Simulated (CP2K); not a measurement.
# CF (SMILES [C]F) at UPade/SZV-MOLOPT-SR-GTH (core potential)

What is the vertical doublet–quartet gap of CF at UPade/SZV-MOLOPT-SR-GTH (core potential)? 

The calculation is run with CP2K 2026.2.

6 further runs of the same task are left out: 3 that didn't finish, 3 set aside as unsound or not needed.

## 1. Starting point

The species is CF (2 atoms), meant as a doublet with charge 0. SMILES: `[C]F`. The shape is that of a PBE0-D4/def2-TZVP optimisation.

Bond lengths: C1–F2 1.268 Å.

## 2. The energy at UPade/SZV-MOLOPT-SR-GTH (core potential)

calc.inp

```
&GLOBAL
 PROJECT calc
 RUN_TYPE ENERGY
 PRINT_LEVEL MEDIUM
&END

&FORCE_EVAL
 METHOD Quickstep
 &DFT
  BASIS_SET_FILE_NAME BASIS_MOLOPT
  POTENTIAL_FILE_NAME GTH_POTENTIALS
  CHARGE 0
  MULTIPLICITY 2
  UNRESTRICTED_KOHN_SHAM T
  &QS
   METHOD GPW
   EPS_DEFAULT 1.0E-10
  &END
  &MGRID
   CUTOFF 400
   REL_CUTOFF 50
   NGRIDS 4
  &END
  &POISSON
   PERIODIC NONE
   POISSON_SOLVER MULTIPOLE
  &END
  &SCF
   SCF_GUESS ATOMIC
   EPS_SCF 1.0E-06
   MAX_SCF 40
   &OT ON
    MINIMIZER CG
    PRECONDITIONER FULL_SINGLE_INVERSE
    LINESEARCH 3PNT
   &END
   &OUTER_SCF
    EPS_SCF 1.0E-06
    MAX_SCF 10
   &END
  &END
  &XC
   &XC_FUNCTIONAL PADE
   &END
  &END
  &PRINT
   &MOMENTS
    PERIODIC F
    REFERENCE COM
    MAX_MOMENT 1
   &END
   &MO_CUBES
    NLUMO 1
    NHOMO -1
    WRITE_CUBE F
   &END
   &HIRSHFELD OFF
   &END
  &END
 &END
 &SUBSYS
  &CELL
   ABC [angstrom] 7 7 8.3
   PERIODIC NONE
  &END
  &COORD
   UNIT bohr
   C      0.0000000     0.0000000     0.0058204
   F      0.0000000     0.0000000     2.4024466
  &END
  &TOPOLOGY
   &CENTER_COORDINATES
   &END
  &END
  &KIND C
   BASIS_SET SZV-MOLOPT-SR-GTH-q4
   POTENTIAL GTH-PADE-q4
  &END
  &KIND F
   BASIS_SET SZV-MOLOPT-SR-GTH-q7
   POTENTIAL GTH-PADE-q7
  &END
 &END
&END
```

On the command line:

```console
$ OMP_NUM_THREADS=1 cp2k.psmp calc.inp > calc.out
```

Standard output, shortened:

```text
CP2K| version string:                                       CP2K version 2026.2
[...]
 GLOBAL| Method name                                                        CP2K
[...]
 GLOBAL| Run type                                                         ENERGY
[...]
 DFT| Spin unrestricted (spin-polarized) Kohn-Sham calculation               UKS
 DFT| Multiplicity                                                             2
[...]
 DFT| Charge                                                                   0
[...]
 FUNCTIONAL| PADE:
 QS| Method:                                                                 GPW
[...]
 QS| Density cutoff [a.u.]:                                                200.0
[...]
 QS| Relative density cutoff [a.u.]:                                        25.0
[...]
                             - Atoms:                                          2
[...]
                             - Spherical basis functions:                      8
[...]
 Number of electrons:                                                          6
[...]
     1 OT CG       0.64E-01    0.2     0.21672865       -29.1831858480 -2.92E+01
[...]
    21 OT CG       0.66E-01    0.3     0.00000054       -29.5258920360 -3.72E-12
  *** SCF run converged in    21 steps ***
[...]
  Overlap energy of the core charge distribution:               0.00000006779473
  Self energy of the core charge distribution:                -76.19339472643153
  Core Hamiltonian energy:                                     22.08378458304517
  Hartree energy:                                              30.74669321807733
  Exchange-correlation energy:                                 -6.16297517845369
  Total energy:                                               -29.52589203596800
[...]
                     Mulliken Population Analysis
 #  Atom  Element  Kind  Atomic population (alpha,beta) Net charge  Spin moment
       1     C        1         2.353117     1.405930     0.240953     0.947186
       2     F        2         3.646883     3.594070    -0.240953     0.052814
 # Total charge and spin        6.000000     5.000000    -0.000000     1.000000
[...]
  Dipole moment [Debye]
    X= -0.8175294E-07 Y=  0.1549643E-05 Z=  0.9047354E-01  Total=      0.0904735
[...]
 HOMO - LUMO gap [eV] :    3.758644
 ENERGY| Total FORCE_EVAL ( QS ) energy [hartree]            -29.525892035967999
[...]
```

Wall time 62 s (1 thread of Arm Neoverse V2, shared host); peak memory 0.42 GiB.

## 3. The quartet at the same level

gas.inp

```
&FORCE_EVAL
    METHOD QUICKSTEP
    &DFT
        BASIS_SET_FILE_NAME BASIS_MOLOPT
        POTENTIAL_FILE_NAME GTH_POTENTIALS
        MULTIPLICITY 4
        SPIN_POLARIZED T
        &QS
            METHOD GPW
            EPS_DEFAULT 1.0E-10
        &END
        &MGRID
            CUTOFF 400
            REL_CUTOFF 50
            NGRIDS 4
        &END
        &POISSON
            PERIODIC NONE
            POISSON_SOLVER MULTIPOLE
        &END
        &SCF
            SCF_GUESS ATOMIC
            EPS_SCF 1.0E-06
            MAX_SCF 40
            &OT
                MINIMIZER DIIS
                PRECONDITIONER FULL_ALL
            &END
            &OUTER_SCF
                EPS_SCF 1.0E-06
                MAX_SCF 10
            &END
        &END
        &XC
            &XC_FUNCTIONAL PADE
            &END
        &END
        &PRINT
            &MOMENTS
                PERIODIC F
                REFERENCE COM
                MAX_MOMENT 1
            &END
            &MO_CUBES
                NLUMO 5
                NHOMO -1
                WRITE_CUBE F
            &END
            &HIRSHFELD OFF
            &END
        &END
    &END
    &SUBSYS
        &CELL
            ABC 7 7 8.3
            PERIODIC NONE
        &END
        &COORD
            UNIT bohr
            C      0.0000000     0.0000000     0.0058204
            F      0.0000000     0.0000000     2.4024466
        &END
        &TOPOLOGY
            &CENTER_COORDINATES
            &END
        &END
        &KIND C
            BASIS_SET SZV-MOLOPT-SR-GTH-q4
            POTENTIAL GTH-PADE-q4
        &END
        &KIND F
            BASIS_SET SZV-MOLOPT-SR-GTH-q7
            POTENTIAL GTH-PADE-q7
        &END
    &END
&END

&GLOBAL
    PROJECT_NAME gas
    RUN_TYPE ENERGY
    PRINT_LEVEL MEDIUM
&END
```

On the command line:

```console
$ OMP_NUM_THREADS=1 cp2k.psmp -i gas.inp -o gas.out
```

Standard output, shortened:

```text
CP2K| version string:                                       CP2K version 2026.2
[...]
 GLOBAL| Method name                                                        CP2K
[...]
 GLOBAL| Run type                                                         ENERGY
[...]
 DFT| Spin unrestricted (spin-polarized) Kohn-Sham calculation               UKS
 DFT| Multiplicity                                                             4
[...]
 DFT| Charge                                                                   0
[...]
 FUNCTIONAL| PADE:
 QS| Method:                                                                 GPW
[...]
 QS| Density cutoff [a.u.]:                                                200.0
[...]
 QS| Relative density cutoff [a.u.]:                                        25.0
[...]
                             - Atoms:                                          2
[...]
                             - Spherical basis functions:                      8
[...]
 Number of electrons:                                                          7
[...]
     1 OT DIIS     0.15E+00    0.2     0.15820354       -28.8021049738 -2.88E+01
[...]
    20 OT DIIS     0.15E+00    0.3     0.00000067       -29.4680220943 -5.54E-11
  *** SCF run converged in    20 steps ***
[...]
  Overlap energy of the core charge distribution:               0.00000006779473
  Self energy of the core charge distribution:                -76.19339472643153
  Core Hamiltonian energy:                                     22.48021435366599
  Hartree energy:                                              30.51233057428965
  Exchange-correlation energy:                                 -6.26717236364845
  Total energy:                                               -29.46802209432963
[...]
                     Mulliken Population Analysis
 #  Atom  Element  Kind  Atomic population (alpha,beta) Net charge  Spin moment
       1     C        1         3.265557     0.449851     0.284592     2.815706
       2     F        2         3.734443     3.550149    -0.284592     0.184294
 # Total charge and spin        7.000000     4.000000    -0.000000     3.000000
[...]
  Dipole moment [Debye]
    X= -0.7243537E-06 Y=  0.2928377E-06 Z= -0.1240079E+01  Total=      1.2400791
[...]
 HOMO - LUMO gap [eV] :    7.381451
 ENERGY| Total FORCE_EVAL ( QS ) energy [hartree]            -29.468022094329626
[...]
```

Wall time 6.3 s (1 thread of Arm Neoverse V2, shared host); peak memory 0.42 GiB.

## 4. Results

Level: UPade/SZV-MOLOPT-SR-GTH (core potential).

| quantity | value |
| --- | --- |
| doublet: total energy | -29.52589 Eh |
| doublet: dipole moment | 0.09 D |
| doublet: HOMO energy (highest over α and β) | -3.00 eV |
| doublet: LUMO energy (lowest over α and β) | -2.83 eV |
| doublet: ⟨S²⟩ | 0.751 |
| quartet: total energy | -29.46802 Eh |
| quartet: dipole moment | 1.24 D |
| quartet: HOMO energy (highest over α and β) | -3.99 eV |
| quartet: LUMO energy (lowest over α and β) | -3.70 eV |
| quartet: ⟨S²⟩ | 3.751 |
| vertical energy of the quartet above the doublet | 1.575 eV |

In words: At this shape the quartet lies 1.57 eV (36 kcal/mol) above the doublet. In a minimal basis such a difference can be off by several eV, whatever the method.
